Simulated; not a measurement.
LuIO:
```cif
data_I2Lu2O2
_chemical_formula_sum 'Lu2 I2 O2'
_space_group_name_H-M_alt 'P4/nmm :1'
_space_group_IT_number 129
_space_group_name_Hall 'P 4ab 2ab -1ab'
_cell_length_a 3.84823
_cell_length_b 3.84823
_cell_length_c 9.29177
_cell_angle_alpha 90.000
_cell_angle_beta 90.000
_cell_angle_gamma 90.000
loop_
_space_group_symop_operation_xyz
  'x, y, z'
  '-y+1/2, x+1/2, z'
  '-x, -y, z'
  'y+1/2, -x+1/2, z'
  'x+1/2, -y+1/2, -z'
  '-y, -x, -z'
  '-x+1/2, y+1/2, -z'
  'y, x, -z'
  '-x+1/2, -y+1/2, -z'
  'y, -x, -z'
  'x+1/2, y+1/2, -z'
  '-y, x, -z'
  '-x, y, z'
  'y+1/2, x+1/2, z'
  'x, -y, z'
  '-y+1/2, -x+1/2, z'
loop_
_atom_site_label
_atom_site_type_symbol
_atom_site_symmetry_multiplicity
_atom_site_Wyckoff_symbol
_atom_site_fract_x
_atom_site_fract_y
_atom_site_fract_z
_atom_site_occupancy
Lu1 Lu 2 c 0.00000 0.50000 0.38576 1
I1 I 2 c 0.50000 0.00000 0.18250 1
O1 O 2 b 0.50000 0.50000 0.50000 1
```

Relaxed at zero pressure with r²SCAN+D4 in a plane-wave PAW code.

The volume is lowered by 9 % and shape and atoms relax at that volume. What pressure results, and how do the axes share the change?

3.9 GPa; a -1.3 %, b -1.3 %, c -6.7 %; the energy rises by 21 meV/atom.

The gap sampled on the k-mesh is 3.70 eV before. And after?

3.71 eV.

Give the new structure.


Space group P4/nmm, origin choice 1 (No. 129); a = b = 3.7997 Å, c = 8.6731 Å, α = β = γ = 90.00°

```json
[
 {"atom": "Lu", "site": "2c", "symmetry": "4mm", "x": "0.0000", "y": "0.5000", "z": "0.3766"},
 {"atom": "I", "site": "2c", "symmetry": "4mm", "x": "0.5000", "y": "0.0000", "z": "0.1661"},
 {"atom": "O", "site": "2b", "symmetry": "-4m2", "x": "0.5000", "y": "0.5000", "z": "0.5000"}
]
```

The phase is kept; no other phase was compared at this pressure.

A phase with this formula and space group has been measured at room temperature (as given in COD 2216822: Acta Crystallographica Section E 63, i193 (2007)). The cell was relaxed with r²SCAN+D4 under the symmetry of its start; whether a distortion lowers the energy is not shown. Scalar-relativistic: spin–orbit coupling is off unless named, which matters more the heavier the elements.

Potentials: the later of the program's two PAW sets.
